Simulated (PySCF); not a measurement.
Method: core-valence-separated Tamm–Dancoff BHandHLYP/aug-pcX-1 (pcseg-1 on H) in PySCF, non-relativistic, gas phase, PBE0-D3(BJ)/def2-SVP geometry. BHandHLYP without relativity tends to put these K edges a few eV too low, so spacings mean more than positions.

Main lines of an unknown, eV (oscillator strength): C K: 282.7 (0.057), 283.0 (0.065), 285.6 (0.009), 285.7 (0.009), 285.7 (0.010); F K: 685.5 (0.025), 686.7 (0.008), 687.5 (0.004), 687.7 (0.009). Listed: the first five lines at most of each edge with a tenth or more of its strongest line's intensity; roots within 0.03 eV on the same or equivalent atoms are summed. Only the lowest roots were sought, and the top ones are left out.

Question: Which candidate gives them?
A. `CC/C=C/F`
B. `C/C=C(/C)F`
C. `FCC1CC1`
D. `C=C(C)CF`

Answer: D. 

- `C=C(C)CF`: C K: 282.7 (0.057), 283.0 (0.065), 285.6 (0.009), 285.7 (0.009), 285.7 (0.010); F K: 685.5 (0.025), 686.7 (0.008), 687.5 (0.004), 687.7 (0.009). First C line listed at 282.7 eV, hole on the terminal =CH2 carbon (1s→π*); first F line listed at 685.5 eV, hole on the alkyl fluorine.
- `FCC1CC1`: C K: 285.9 (0.019), 285.9 (0.018), 286.1 (0.045), 286.6 (0.019), 286.7 (0.024); F K: 685.4 (0.025), 686.4 (0.009), 687.1 (0.003), 687.5 (0.007), 688.1 (0.003). First C line listed at 285.9 eV, hole on the three-membered-ring carbon; first F line listed at 685.4 eV, hole on the alkyl fluorine.
- `CC/C=C/F`: C K: 283.0 (0.060), 284.8 (0.068), 285.4 (0.008), 285.8 (0.013), 286.0 (0.019); F K: 686.1 (0.010), 686.4 (0.017), 687.4 (0.016), 687.7 (0.002), 688.4 (0.005). First C line listed at 283.0 eV, hole on the alkene CH carbon (1s→π*); first F line listed at 686.1 eV, hole on the vinyl fluorine.
- `C/C=C(/C)F`: C K: 283.3 (0.058), 285.0 (0.071), 285.6 (0.016), 285.7 (0.008), 286.0 (0.014); F K: 686.2 (0.016), 686.3 (0.010), 687.4 (0.017), 687.6 (0.004), 688.1 (0.002). First C line listed at 283.3 eV, hole on the alkene CH carbon (1s→π*); first F line listed at 686.2 eV, hole on the vinyl fluorine.

One conformer each; other structures than these candidates weren't tested.

The values belong to the conformer `[CH2:1]=[C:2]([CH3:3])[CH2:4][F:5]`: C1–C2–C4–F5 2°.

Run times: 4 timed runs behind this (inputs of 12 atoms) took 10 to 34 s of wall time each, on one thread of Arm Neoverse V2 (where recorded). Some hosts were shared, so the times are rough.
